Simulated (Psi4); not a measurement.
# C3H6O (propionaldehyde): HF/cc-pVQZ-DK (sfX2C, density fitting, sweep point 3), part 2 of 2

Psi4 1.11. The steps go on from the part before.

## (3) The triplet, same level

c3h6o.py reads:

```python
import psi4

psi4.set_memory(1600000000)
psi4.set_num_threads(1)
psi4.core.set_output_file('c3h6o.out', False)

mol = psi4.geometry("""
0 3
C     -0.707700     0.551310     0.734520
C      0.009990    -0.611320     0.059310
C      0.904630    -0.138160    -1.046290
O      0.876860    -0.536860    -2.177460
H     -1.291210     0.203260     1.587990
H      0.002580     1.297550     1.100060
H     -1.389300     1.048470     0.041120
H     -0.687970    -1.346680    -0.344940
H      0.650120    -1.119310     0.792320
H      1.632020     0.651720    -0.746620
symmetry c1
""")

psi4.set_options(dict(basis='cc-pVQZ-DK', reference='uhf', puream=True, scf_type='df', maxiter=100, relativistic='x2c'))

energy_value = psi4.energy("scf", molecule=mol)
print(f'total energy {energy_value:.8f} hartree = {energy_value * 27.211386:.5f} eV')
```

Launch:

```sh
$ python c3h6o.py
```

c3h6o.out:

```text
Relativistic analytic gradients are not implemented yet, re-routing to finite differences.

   => Loading Basis Set <=

    Name: CC-PVQZ-DK
    Role: ORBITAL
    Keyword: BASIS

         ---------------------------------------------------------
                                   SCF
                              UHF Reference
                        1 Threads,   1525 MiB Core
         ---------------------------------------------------------

  ==> Geometry <==

    Molecular point group: c1
    Full point group: C1

    Geometry (in Angstrom), charge = 0, multiplicity = 3:

       Center              X                  Y                   Z               Mass
    ------------   -----------------  -----------------  -----------------  -----------------
         C           -0.973303119853     0.727464029831     1.344577285738    12.000000000000
         C           -0.255613119853    -0.435165970169     0.669367285738    12.000000000000
         C            0.639026880147     0.037994029831    -0.436232714262    12.000000000000
         O            0.611256880147    -0.360705970169    -1.567402714262    15.994914619570
         H           -1.556813119853     0.379414029831     2.198047285738     1.007825032230
         H           -0.263023119853     1.473704029831     1.710117285738     1.007825032230
         H           -1.654903119853     1.224624029831     0.651177285738     1.007825032230
         H           -0.953573119853    -1.170525970169     0.265117285738     1.007825032230
         H            0.384516880147    -0.943155970169     1.402377285738     1.007825032230
         H            1.366416880147     0.827874029831    -0.136562714262     1.007825032230

  Running in c1 symmetry.

  Rotational constants: A =      0.87409  B =      0.14551  C =      0.14006 [cm^-1]
  Rotational constants: A =  26204.66728  B =   4362.35109  C =   4198.84120 [MHz]
  Nuclear repulsion =  117.065189229415580

  Charge       = 0
  Multiplicity = 3
  Electrons    = 32
  Nalpha       = 17
  Nbeta        = 15

  ==> Algorithm <==

  SCF Algorithm Type is DF.
  DIIS enabled.
  MOM disabled.
  Fractional occupation disabled.
  Guess Type is SAD.
  Energy threshold   = 1.00e-06
  Density threshold  = 1.00e-06
  Integral threshold = 1.00e-12

  ==> Primary Basis <==

  Basis Set: CC-PVQZ-DK
    Blend: CC-PVQZ-DK
    Number of shells: 120
    Number of basis functions: 400
    Number of Cartesian functions: 490
    Spherical Harmonics?: true
    Max angular momentum: 4

   => Loading Basis Set <=

    Name: (CC-PVQZ-DK AUX)
    Role: JKFIT
    Keyword: DF_BASIS_SCF

   => Loading Basis Set <=

    Name: (CC-PVQZ-DK AUX)
    Role: DECON
    Keyword: BASIS_RELATIVISTIC

  ==> Integral Setup <==

  DFHelper Memory: AOs need 0.500 GiB; user supplied 1.118 GiB.
  SCF_SUBTYPE=INCORE selected. In-core MEM_DF algorithm will be used.
  Using in-core AOs.

  ==> MemDFJK: Density-Fitted J/K Matrices <==

    J tasked:                   Yes
    K tasked:                   Yes
    wK tasked:                   No
    Memory [MiB]:              1144
    Algorithm:                 Core
    Schwarz Cutoff:           1E-12
    Mask sparsity (%):       4.7700
    Fitting Condition:        1E-10

   => Auxiliary Basis Set <=

  Basis Set: (CC-PVQZ-DK AUX)
    Blend: DEF2-UNIVERSAL-JKFIT
    Number of shells: 136
    Number of basis functions: 410
    Number of Cartesian functions: 480
    Spherical Harmonics?: true
    Max angular momentum: 4

 OEINTS: Using relativistic (X2C) overlap, kinetic, and potential integrals.
         ------------------------------------------------------------
         Spin-Free X2C Integrals at the One-Electron Level (SFX2C-1e)
         ------------------------------------------------------------

  ==> X2C Options <==

    Computational Basis: CC-PVQZ-DK
    X2C Basis: (CC-PVQZ-DK AUX)
    The X2C Hamiltonian will be computed in the X2C Basis

    Comparing only 400 out of 464 elements of H_Dirac

    The 1-norm of |H_X2C - H_Dirac| is: 72.439215856670

    WARNING: The X2C and Dirac Hamiltonians have substatially different eigenvalues!
             This is probably caused by the recontraction of the basis set.

  Minimum eigenvalue in the overlap matrix is 1.1196162800E-04.
  Reciprocal condition number of the overlap matrix is 1.1518307021E-05.
    Using symmetric orthogonalization.

  ==> Pre-Iterations <==

  SCF Guess: Superposition of Atomic Densities via on-the-fly atomic UHF (no occupation information).

   -------------------------
    Irrep   Nso     Nmo
   -------------------------
     A        400     400
   -------------------------
    Total     400     400
   -------------------------

  ==> Iterations <==

                           Total Energy        Delta E     RMS |[F,P]|

   @DF-UHF iter SAD:  -191.32670251889735   -1.91327e+02   0.00000e+00
   @DF-UHF iter   1:  -191.83851938753344   -5.11817e-01   1.19044e-03 DIIS/ADIIS
   @DF-UHF iter   2:  -191.96985712264495   -1.31338e-01   6.48727e-04 DIIS/ADIIS
   @DF-UHF iter   3:  -192.00262214523607   -3.27650e-02   2.00996e-04 DIIS/ADIIS
   @DF-UHF iter   4:  -192.01523703776064   -1.26149e-02   1.27692e-04 DIIS/ADIIS
   @DF-UHF iter   5:  -192.01984777739494   -4.61074e-03   7.03332e-05 DIIS
   @DF-UHF iter   6:  -192.02222230226292   -2.37452e-03   2.91309e-05 DIIS
   @DF-UHF iter   7:  -192.02256072987927   -3.38428e-04   1.25330e-05 DIIS
   @DF-UHF iter   8:  -192.02261170253041   -5.09727e-05   5.96890e-06 DIIS
   @DF-UHF iter   9:  -192.02262360020143   -1.18977e-05   2.30867e-06 DIIS
   @DF-UHF iter  10:  -192.02262529768765   -1.69749e-06   7.30498e-07 DIIS
   @DF-UHF iter  11:  -192.02262548232741   -1.84640e-07   3.34768e-07 DIIS
  Energy and wave function converged.

  ==> Post-Iterations <==

   @Spin Contamination Metric:   2.061077939E-02
   @S^2 Expected:                2.000000000E+00
   @S^2 Observed:                2.020610779E+00
   @S   Expected:                1.000000000E+00
   @S   Observed:                1.000000000E+00

    Orbital Energies [Eh]
    ---------------------

    Alpha Occupied:

       1A    -20.664063     2A    -11.254262     3A    -11.246459
       4A    -11.224724     5A     -1.511605     6A     -1.065343
       7A     -0.911502     8A     -0.823330     9A     -0.745365
      10A     -0.698295    11A     -0.682461    12A     -0.611232
      13A     -0.560412    14A     -0.530615    15A     -0.503846
      16A     -0.477762    17A     -0.270505

    Alpha Virtual:

      18A      0.116252    19A      0.143980    20A      0.152152
      21A      0.173077    22A      0.194888    23A      0.198331
      24A      0.242893    25A      0.252537    26A      0.281766
      27A      0.303701    28A      0.310018    29A      0.348224
      30A      0.355796    31A      0.384735    32A      0.396827
      33A      0.453123    34A      0.460542    35A      0.471157
      36A      0.486107    37A      0.501192    38A      0.505310
      39A      0.527529    40A      0.534473    41A      0.548966
      42A      0.576512    43A      0.591144    44A      0.625680
      45A      0.656300    46A      0.682860    47A      0.693860
      48A      0.720078    49A      0.746096    50A      0.762249
      51A      0.806504    52A      0.826550    53A      0.851829
      54A      0.867022    55A      0.879263    56A      0.897496
      57A      0.911919    58A      0.928417    59A      0.950615
      60A      0.957256    61A      0.976657    62A      1.002764
      63A      1.011301    64A      1.027589    65A      1.062842
      66A      1.075625    67A      1.085015    68A      1.091125
      69A      1.116262    70A      1.140539    71A      1.154222
      72A      1.158487    73A      1.165338    74A      1.196877
      75A      1.204128    76A      1.230964    77A      1.243799
      78A      1.285067    79A      1.292312    80A      1.329114
      81A      1.381784    82A      1.474459    83A      1.492657
      84A      1.570777    85A      1.589777    86A      1.607717
      87A      1.640884    88A      1.665288    89A      1.702713
      90A      1.708778    91A      1.732309    92A      1.751559
      93A      1.795583    94A      1.816591    95A      1.866585
      96A      1.924332    97A      1.932024    98A      1.957173
[... 88 lines of this table left out ...]
     363A     10.523972   364A     10.556058   365A     10.575367
     366A     10.628879   367A     10.671400   368A     10.699909
     369A     10.743238   370A     10.812453   371A     10.833763
     372A     10.876938   373A     10.953091   374A     10.979018
     375A     11.066093   376A     11.246708   377A     11.393391
     378A     11.531594   379A     11.551337   380A     11.603237
     381A     11.714072   382A     11.966242   383A     11.988192
     384A     12.082178   385A     12.354695   386A     12.386597
     387A     12.677908   388A     12.692010   389A     12.786716
     390A     12.838190   391A     12.903625   392A     12.936851
     393A     13.387220   394A     13.917350   395A     14.237911
     396A     14.522472   397A     25.317312   398A     26.623939
     399A     27.216803   400A     42.926335

    Beta Occupied:

       1A    -20.615633     2A    -11.245635     3A    -11.236743
       4A    -11.223206     5A     -1.365127     6A     -1.042742
       7A     -0.872305     8A     -0.751199     9A     -0.657992
      10A     -0.613871    11A     -0.571297    12A     -0.554864
      13A     -0.518596    14A     -0.501084    15A     -0.494062

    Beta Virtual:

      16A      0.058762    17A      0.119832    18A      0.147836
      19A      0.154482    20A      0.175253    21A      0.189875
      22A      0.198052    23A      0.211181    24A      0.253528
      25A      0.268529    26A      0.283649    27A      0.313630
      28A      0.318499    29A      0.358770    30A      0.391804
      31A      0.401167    32A      0.406386    33A      0.462273
      34A      0.466081    35A      0.494466    36A      0.500068
      37A      0.507600    38A      0.522043    39A      0.536370
      40A      0.550604    41A      0.559378    42A      0.590763
      43A      0.611246    44A      0.646294    45A      0.680509
      46A      0.701169    47A      0.728988    48A      0.729351
      49A      0.754791    50A      0.773219    51A      0.813242
      52A      0.835224    53A      0.867888    54A      0.874114
      55A      0.884434    56A      0.911535    57A      0.924712
      58A      0.945598    59A      0.957614    60A      0.970932
      61A      0.984763    62A      1.013096    63A      1.022484
      64A      1.044423    65A      1.069050    66A      1.085289
      67A      1.094381    68A      1.103404    69A      1.122598
      70A      1.147759    71A      1.162054    72A      1.168690
      73A      1.175095    74A      1.201175    75A      1.208504
      76A      1.236474    77A      1.252922    78A      1.295080
      79A      1.308255    80A      1.337950    81A      1.411431
      82A      1.503183    83A      1.524377    84A      1.588776
      85A      1.612955    86A      1.630298    87A      1.656092
      88A      1.674712    89A      1.713248    90A      1.730687
      91A      1.744398    92A      1.778682    93A      1.810607
      94A      1.829177    95A      1.883258    96A      1.936406
[... 88 lines of this table left out ...]
     361A     10.473079   362A     10.502398   363A     10.525114
     364A     10.561984   365A     10.587602   366A     10.631862
     367A     10.674498   368A     10.730643   369A     10.747652
     370A     10.814789   371A     10.840194   372A     10.882270
     373A     10.983361   374A     11.031500   375A     11.071737
     376A     11.265417   377A     11.409918   378A     11.583833
     379A     11.585086   380A     11.639349   381A     11.716430
     382A     11.999394   383A     12.015893   384A     12.087436
     385A     12.368372   386A     12.399658   387A     12.724535
     388A     12.745603   389A     12.836440   390A     12.851335
     391A     12.904081   392A     12.937645   393A     13.396447
     394A     13.935412   395A     14.277908   396A     14.537708
     397A     25.327416   398A     26.625054   399A     27.217769
     400A     42.953616

    Final Occupation by Irrep:
              A
    DOCC [    15 ]
    SOCC [     2 ]
    NA   [    17 ]
    NB   [    15 ]

  @DF-UHF Final Energy:  -192.02262548232741

   => Energetics <=

    Nuclear Repulsion Energy =            117.0651892294155800
    One-Electron Energy =                -492.1294843963111703
    Two-Electron Energy =                 183.0416696845681770
    Total Energy =                       -192.0226254823274132

  UHF NO Occupations:
  HONO-2 :   15  A 1.9968292
  HONO-1 :   16  A 1.0000000
  HONO-0 :   17  A 1.0000000
  LUNO+0 :   18  A 0.0031708
  LUNO+1 :   19  A 0.0028652
  LUNO+2 :   20  A 0.0022965
  LUNO+3 :   21  A 0.0013093

Computation Completed

Properties will be evaluated at   0.000000,   0.000000,   0.000000 [a0]

Properties computed using the SCF density matrix

 Multipole Moments:

 ------------------------------------------------------------------------------------
     Multipole            Electronic (a.u.)      Nuclear  (a.u.)        Total (a.u.)
 ------------------------------------------------------------------------------------

 L = 1.  Multiply by 2.5417464519 to convert [e a0] to [Debye]
 Dipole X            :          2.4290919           -2.5070238           -0.0779319
 Dipole Y            :         -1.5602110            1.6781504            0.1179394
 Dipole Z            :         -5.1912867            5.7019144            0.5106277
 Magnitude           :                                                    0.5298336

 ------------------------------------------------------------------------------------

	total time  =         13 seconds =       0.22 minutes
```

On the terminal:

```text
total energy -192.02262548 hartree = -5225.20178 eV
```

It took 15 s on 1 thread of Intel Xeon at 2.70GHz, shared host; peak memory 0.89 GiB.

## (4) Results

This closing draws on all 2 parts.

Level: HF/cc-pVQZ-DK (sfX2C, density fitting, sweep point 3).

```
                                        quantity          value
                           singlet: total energy  -192.13187 Eh
                          singlet: dipole moment         3.29 D
                            singlet: HOMO energy      -11.39 eV
                            singlet: LUMO energy        2.84 eV
                          singlet: HOMO–LUMO gap       14.23 eV
                           triplet: total energy  -192.02263 Eh
                          triplet: dipole moment         1.35 D
     triplet: HOMO energy (highest over α and β)       -7.36 eV
      triplet: LUMO energy (lowest over α and β)        1.60 eV
                                   triplet: ⟨S²⟩          2.021
vertical energy of the triplet above the singlet       2.973 eV
```

**Reading.** At this shape the triplet lies 2.97 eV (287 kJ/mol) above the singlet.
